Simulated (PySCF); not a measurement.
# UCCSD(T)/3-21G run of C3H3O (SMILES C=C[C]=O)

Aim: the vertical ionisation energy of C3H3O at UCCSD(T)/3-21G, from 2 runs. The job is set up through a Python script.

The results are computed with PySCF 2.14.0.

## Step 1: Starting point

The species is C3H3O (7 atoms), meant as a doublet with charge 0. As SMILES, `C=C[C]=O`. The shape is that of a GFN2-xTB optimisation.

Bond lengths: C1–C2 1.388 Å, C2–C3 1.328 Å, C3–O4 1.168 Å, C1–H5 1.071 Å, C1–H6 1.072 Å, C2–H7 1.084 Å. Angles: C1–C2–C3 127.1°, C2–C3–O4 178.1°, C1–C2–H7 118.9°, C3–C2–H7 113.9°, C2–C1–H5 120.0°, C2–C1–H6 121.2°, H5–C1–H6 118.8°.

## Step 2: The energy at UCCSD(T)/3-21G

The input, calc.py:

```python
from pyscf import gto, scf, cc

molecule = gto.M(
    atom='''
C     -0.611330     0.867290    -0.234490
C      0.422950    -0.053720    -0.149120
C      0.417760    -1.206140     0.510560
O      0.445330    -2.229380     1.073380
H     -0.481850     1.767660    -0.799530
H     -1.548810     0.697300     0.257420
H      1.355930     0.156990    -0.658210
''',
    basis='3-21g',
    max_memory=1860,
    verbose=4,
    spin=1,
)

calc0 = scf.UHF(molecule)
calc0.conv_tol = 1e-10
calc0.kernel()
if not calc0.converged:
    calc0 = calc0.newton().run(calc0.mo_coeff, calc0.mo_occ)

mycc = cc.CCSD(calc0, frozen=4)
mycc.kernel()
e_t = mycc.ccsd_t()
e_final = mycc.e_tot + e_t
print('Final energy', e_final)
```

The run is started by

```
$ OMP_NUM_THREADS=1 python calc.py
```

The log of the run:

```text
PySCF version 2.14.0

[INPUT] num. atoms = 7
[INPUT] num. electrons = 29
[INPUT] charge = 0
[INPUT] spin (= nelec alpha-beta = 2S) = 1
[INPUT] symmetry False subgroup None
[INPUT] Mole.unit = angstrom
[INPUT] Symbol           X                Y                Z      unit          X                Y                Z       unit  Magmom
[INPUT]  1 C     -0.611330000000   0.867290000000  -0.234490000000 AA   -1.155246271730   1.638940570574  -0.443121878949 Bohr   0.0
[INPUT]  2 C      0.422950000000  -0.053720000000  -0.149120000000 AA    0.799259664385  -0.101516087412  -0.281795959695 Bohr   0.0
[INPUT]  3 C      0.417760000000  -1.206140000000   0.510560000000 AA    0.789451985798  -2.279274267883   0.964818570158 Bohr   0.0
[INPUT]  4 O      0.445330000000  -2.229380000000   1.073380000000 AA    0.841551735053  -4.212917627583   2.028394227586 Bohr   0.0
[INPUT]  5 H     -0.481850000000   1.767660000000  -0.799530000000 AA   -0.910564533122   3.340393281349  -1.510892728374 Bohr   0.0
[INPUT]  6 H     -1.548810000000   0.697300000000   0.257420000000 AA   -2.926826718988   1.317706026659   0.486453298986 Bohr   0.0
[INPUT]  7 H      1.355930000000   0.156990000000  -0.658210000000 AA    2.562336344082   0.296668104295  -1.243836632450 Bohr   0.0

nuclear repulsion = 96.1632106746455
number of shells = 26
number of NR pGTOs = 69
number of NR cGTOs = 42
basis = 3-21g
ecp = {}

******** <class 'pyscf.scf.uhf.UHF'> ********
method = UHF
initial guess = minao
damping factor = 0
level_shift factor = 0
DIIS = <class 'pyscf.scf.diis.CDIIS'>
diis_start_cycle = 1
diis_space = 8
diis_damp = 0
SCF conv_tol = 1e-10
SCF conv_tol_grad = None
SCF max_cycles = 50
direct_scf = True
direct_scf_tol = 1e-13
number electrons alpha = 15  beta = 14
Set gradient conv threshold to 1e-05
[... 77 lines left out ...]
[... the frontier-level lines of each cycle are left out ...]
Extra cycle  E= -189.08019967076  delta_E= -1.43e-11  |g|= 2.06e-06  |ddm|= 5.27e-06
converged SCF energy = -189.08019967076  <S^2> = 0.87089504  2S+1 = 2.1174466

******** <class 'pyscf.cc.uccsd.UCCSD'> ********
CC2 = 0
CCSD nocc = (np.int64(11), np.int64(10)), nmo = (38, 38)
frozen orbitals 4
max_cycle = 50
direct = 0
conv_tol = 1e-07
conv_tol_normt = 1e-06
diis_space = 6
diis_start_cycle = 0
diis_start_energy_diff = 1e+09
Init t2, MP2 energy = -0.362214715882615
Init E_corr(UCCSD) = -0.362214715887395
cycle = 1  E_corr(UCCSD) = -0.363245334776629  dE = -0.00103061889  norm(t1,t2) = 0.118395
cycle = 2  E_corr(UCCSD) = -0.380915244200604  dE = -0.0176699094  norm(t1,t2) = 0.0452635
cycle = 3  E_corr(UCCSD) = -0.381869940128188  dE = -0.000954695928  norm(t1,t2) = 0.029797
cycle = 4  E_corr(UCCSD) = -0.387661622992939  dE = -0.00579168286  norm(t1,t2) = 0.0169697
cycle = 5  E_corr(UCCSD) = -0.387776181090515  dE = -0.000114558098  norm(t1,t2) = 0.00474787
cycle = 6  E_corr(UCCSD) = -0.387535277431025  dE = 0.000240903659  norm(t1,t2) = 0.00184958
cycle = 7  E_corr(UCCSD) = -0.387586475004736  dE = -5.11975737e-05  norm(t1,t2) = 0.000862152
cycle = 8  E_corr(UCCSD) = -0.387612976323539  dE = -2.65013188e-05  norm(t1,t2) = 0.000442211
cycle = 9  E_corr(UCCSD) = -0.387609071414663  dE = 3.90490888e-06  norm(t1,t2) = 0.000251748
cycle = 10  E_corr(UCCSD) = -0.387607914966035  dE = 1.15644863e-06  norm(t1,t2) = 0.000121874
cycle = 11  E_corr(UCCSD) = -0.387609660664914  dE = -1.74569888e-06  norm(t1,t2) = 4.31535e-05
cycle = 12  E_corr(UCCSD) = -0.3876077660615  dE = 1.89460341e-06  norm(t1,t2) = 1.95086e-05
cycle = 13  E_corr(UCCSD) = -0.387607637389658  dE = 1.28671843e-07  norm(t1,t2) = 9.99612e-06
cycle = 14  E_corr(UCCSD) = -0.387607025707464  dE = 6.11682193e-07  norm(t1,t2) = 4.90455e-06
cycle = 15  E_corr(UCCSD) = -0.387606836339905  dE = 1.89367559e-07  norm(t1,t2) = 2.64441e-06
cycle = 16  E_corr(UCCSD) = -0.38760677425077  dE = 6.20891354e-08  norm(t1,t2) = 1.28976e-06
cycle = 17  E_corr(UCCSD) = -0.387606758416958  dE = 1.58338117e-08  norm(t1,t2) = 7.43343e-07
UCCSD converged
E(UCCSD) = -189.467806429177  E_corr = -0.3876067584169581
UCCSD(T) correction = -0.0143145221051656
Final energy -189.48212095128213
```

It took 8.4 s on 1 thread of Arm Neoverse V1, shared host; peak memory 0.18 GiB.

## Step 3: The singlet cation, same level

The input, calc.py:

```python
from pyscf import gto, cc

system = gto.M(
    atom=[
    ('C', (-0.611330, 0.867290, -0.234490)),
    ('C', (0.422950, -0.053720, -0.149120)),
    ('C', (0.417760, -1.206140, 0.510560)),
    ('O', (0.445330, -2.229380, 1.073380)),
    ('H', (-0.481850, 1.767660, -0.799530)),
    ('H', (-1.548810, 0.697300, 0.257420)),
    ('H', (1.355930, 0.156990, -0.658210)),
],
    charge=1,
    max_memory=1860,
    basis='3-21g',
    verbose=4,
)

mf = system.RHF()
mf.conv_tol = 1e-10
mf.kernel()
if not mf.converged:
    mf = mf.newton().run(mf.mo_coeff, mf.mo_occ)

mycc = cc.CCSD(mf, frozen=4)
mycc.kernel()
e_t = mycc.ccsd_t()
etot = mycc.e_tot + e_t
print(f'total energy: {etot:.8f} hartree')
```

The run is started by

```
$ OMP_NUM_THREADS=1 python calc.py
```

The log of the run:

```text
PySCF version 2.14.0

[INPUT] num. atoms = 7
[INPUT] num. electrons = 28
[INPUT] charge = 1
[INPUT] spin (= nelec alpha-beta = 2S) = 0
[INPUT] symmetry False subgroup None
[INPUT] Mole.unit = angstrom
[INPUT] Symbol           X                Y                Z      unit          X                Y                Z       unit  Magmom
[INPUT]  1 C     -0.611330000000   0.867290000000  -0.234490000000 AA   -1.155246271730   1.638940570574  -0.443121878949 Bohr   0.0
[INPUT]  2 C      0.422950000000  -0.053720000000  -0.149120000000 AA    0.799259664385  -0.101516087412  -0.281795959695 Bohr   0.0
[INPUT]  3 C      0.417760000000  -1.206140000000   0.510560000000 AA    0.789451985798  -2.279274267883   0.964818570158 Bohr   0.0
[INPUT]  4 O      0.445330000000  -2.229380000000   1.073380000000 AA    0.841551735053  -4.212917627583   2.028394227586 Bohr   0.0
[INPUT]  5 H     -0.481850000000   1.767660000000  -0.799530000000 AA   -0.910564533122   3.340393281349  -1.510892728374 Bohr   0.0
[INPUT]  6 H     -1.548810000000   0.697300000000   0.257420000000 AA   -2.926826718988   1.317706026659   0.486453298986 Bohr   0.0
[INPUT]  7 H      1.355930000000   0.156990000000  -0.658210000000 AA    2.562336344082   0.296668104295  -1.243836632450 Bohr   0.0

nuclear repulsion = 96.1632106746455
number of shells = 26
number of NR pGTOs = 69
number of NR cGTOs = 42
basis = 3-21g
ecp = {}

******** <class 'pyscf.scf.hf.RHF'> ********
method = RHF
initial guess = minao
damping factor = 0
level_shift factor = 0
DIIS = <class 'pyscf.scf.diis.CDIIS'>
diis_start_cycle = 1
diis_space = 8
diis_damp = 0
SCF conv_tol = 1e-10
SCF conv_tol_grad = None
SCF max_cycles = 50
direct_scf = True
direct_scf_tol = 1e-13
Set gradient conv threshold to 1e-05
Initial guess from minao.
init E= -189.842251937158
  HOMO = -0.30285503781356  LUMO = -0.0454100507326309  gap/eV = 7.00543
cycle= 1 E= -188.663232403531  delta_E= 1.18  |g|= 0.759  |ddm|= 2.67
  HOMO = -0.729534039171488  LUMO = -0.284972182910214  gap/eV = 12.09714
cycle= 2 E= -188.720214518933  delta_E= -0.057  |g|= 0.755  |ddm|= 1.24
  HOMO = -0.688710336101271  LUMO = -0.236188233360177  gap/eV = 12.31375
cycle= 3 E= -188.825602697586  delta_E= -0.105  |g|= 0.091  |ddm|= 0.629
  HOMO = -0.664999058144482  LUMO = -0.207378679302191  gap/eV = 12.45248
cycle= 4 E= -188.827731324683  delta_E= -0.00213  |g|= 0.0201  |ddm|= 0.0917
  HOMO = -0.66707410802896  LUMO = -0.207781126734002  gap/eV = 12.49800
cycle= 5 E= -188.828034516948  delta_E= -0.000303  |g|= 0.00797  |ddm|= 0.0489
  HOMO = -0.666853872563279  LUMO = -0.207938293330192  gap/eV = 12.48773
cycle= 6 E= -188.828102274349  delta_E= -6.78e-05  |g|= 0.00357  |ddm|= 0.0238
  HOMO = -0.667071473231595  LUMO = -0.207661081564859  gap/eV = 12.50119
cycle= 7 E= -188.828120055785  delta_E= -1.78e-05  |g|= 0.00182  |ddm|= 0.0107
  HOMO = -0.667115832562232  LUMO = -0.207676452535857  gap/eV = 12.50198
cycle= 8 E= -188.828124574003  delta_E= -4.52e-06  |g|= 0.000566  |ddm|= 0.00701
  HOMO = -0.667129873122814  LUMO = -0.207705046894395  gap/eV = 12.50159
cycle= 9 E= -188.828124926466  delta_E= -3.52e-07  |g|= 0.000218  |ddm|= 0.00135
  HOMO = -0.667174740921695  LUMO = -0.207730038588663  gap/eV = 12.50213
cycle= 10 E= -188.828124977693  delta_E= -5.12e-08  |g|= 8.28e-05  |ddm|= 0.00056
  HOMO = -0.667172750009836  LUMO = -0.207729441541272  gap/eV = 12.50209
cycle= 11 E= -188.828124982473  delta_E= -4.78e-09  |g|= 1.78e-05  |ddm|= 0.000207
  HOMO = -0.66717177019741  LUMO = -0.207727837073781  gap/eV = 12.50211
cycle= 12 E= -188.828124982609  delta_E= -1.37e-10  |g|= 1.11e-05  |ddm|= 3.67e-05
  HOMO = -0.667172769085183  LUMO = -0.207728598517891  gap/eV = 12.50211
cycle= 13 E= -188.82812498265  delta_E= -4.02e-11  |g|= 3.23e-06  |ddm|= 1.93e-05
  HOMO = -0.667172585543906  LUMO = -0.207728322203147  gap/eV = 12.50212
Extra cycle  E= -188.828124982653  delta_E= -2.84e-12  |g|= 2.15e-06  |ddm|= 5.68e-06
converged SCF energy = -188.828124982653

******** <class 'pyscf.cc.ccsd.CCSD'> ********
CC2 = 0
CCSD nocc = 10, nmo = 38
frozen orbitals 4
max_cycle = 50
direct = 0
conv_tol = 1e-07
conv_tol_normt = 1e-05
diis_space = 6
diis_start_cycle = 0
diis_start_energy_diff = 1e+09
Init t2, MP2 energy = -189.225355024204  E_corr(MP2) -0.397230041551119
Init E_corr(CCSD) = -0.397230041552545
cycle = 1  E_corr(CCSD) = -0.379960316002008  dE = 0.0172697256  norm(t1,t2) = 0.0972594
cycle = 2  E_corr(CCSD) = -0.404430497580753  dE = -0.0244701816  norm(t1,t2) = 0.038964
cycle = 3  E_corr(CCSD) = -0.40286037068795  dE = 0.00157012689  norm(t1,t2) = 0.0249122
cycle = 4  E_corr(CCSD) = -0.407446437770751  dE = -0.00458606708  norm(t1,t2) = 0.0117934
cycle = 5  E_corr(CCSD) = -0.408075006381908  dE = -0.000628568611  norm(t1,t2) = 0.00332557
cycle = 6  E_corr(CCSD) = -0.407738713685152  dE = 0.000336292697  norm(t1,t2) = 0.00137127
cycle = 7  E_corr(CCSD) = -0.40765369548006  dE = 8.50182051e-05  norm(t1,t2) = 0.000447711
cycle = 8  E_corr(CCSD) = -0.407674059123649  dE = -2.03636436e-05  norm(t1,t2) = 0.000179147
cycle = 9  E_corr(CCSD) = -0.407671441563939  dE = 2.61755971e-06  norm(t1,t2) = 7.79566e-05
cycle = 10  E_corr(CCSD) = -0.407668906387526  dE = 2.53517641e-06  norm(t1,t2) = 2.13978e-05
cycle = 11  E_corr(CCSD) = -0.407669688624807  dE = -7.82237281e-07  norm(t1,t2) = 8.70292e-06
cycle = 12  E_corr(CCSD) = -0.407669248384928  dE = 4.40239879e-07  norm(t1,t2) = 3.23241e-06
cycle = 13  E_corr(CCSD) = -0.407669324652114  dE = -7.62671857e-08  norm(t1,t2) = 1.12399e-06
CCSD converged
E(CCSD) = -189.2357943073046  E_corr = -0.4076693246521137
CCSD(T) correction = -0.01900751271091
total energy: -189.25480182 hartree
```

Wall time 2.5 s (1 thread of Arm Neoverse V1, shared host); peak memory 0.14 GiB.

## Step 4: Outcome

At UCCSD(T)/3-21G, 4 core orbitals frozen:

| quantity | value |
| --- | --- |
| doublet C3H3O: total energy | -189.48212 Eh |
| doublet C3H3O: dipole moment (Hartree–Fock density) | 2.10 D |
| doublet C3H3O: HOMO energy (Hartree–Fock orbitals) (highest over α and β) | -7.82 eV |
| doublet C3H3O: LUMO energy (Hartree–Fock orbitals) (lowest over α and β) | 3.58 eV |
| doublet C3H3O: correlation energy (4 core orbitals frozen) | -401.9 mEh |
| doublet C3H3O: (T) correction | -14.31 mEh |
| doublet C3H3O: ⟨S²⟩ of the reference determinant | 0.871 |
| doublet C3H3O: T1 diagnostic | 0.025 |
| singlet cation: total energy | -189.25480 Eh |
| singlet cation: HOMO energy (Hartree–Fock orbitals) | -18.15 eV |
| singlet cation: LUMO energy (Hartree–Fock orbitals) | -5.65 eV |
| singlet cation: HOMO–LUMO gap (Hartree–Fock orbitals) | 12.50 eV |
| singlet cation: correlation energy (4 core orbitals frozen) | -426.7 mEh |
| singlet cation: (T) correction | -19.01 mEh |
| singlet cation: T1 diagnostic | 0.027 |
| vertical ionisation energy (to the singlet cation) | 6.186 eV |

What this shows: Removing an electron at fixed nuclei costs 6.19 eV (597 kJ/mol). Only the singlet of the ionised species was computed; a triplet could lie lower. ⟨S²⟩ (doublet C3H3O) is 0.87 where a pure doublet has 0.75: the reference is spin-contaminated. The triples (doublet C3H3O) make up 3.6 % of the correlation energy. The T1 diagnostic (singlet cation) of 0.027 is above the customary mark for such species, so a single reference may not serve. The triples (singlet cation) make up 4.5 % of the correlation energy.
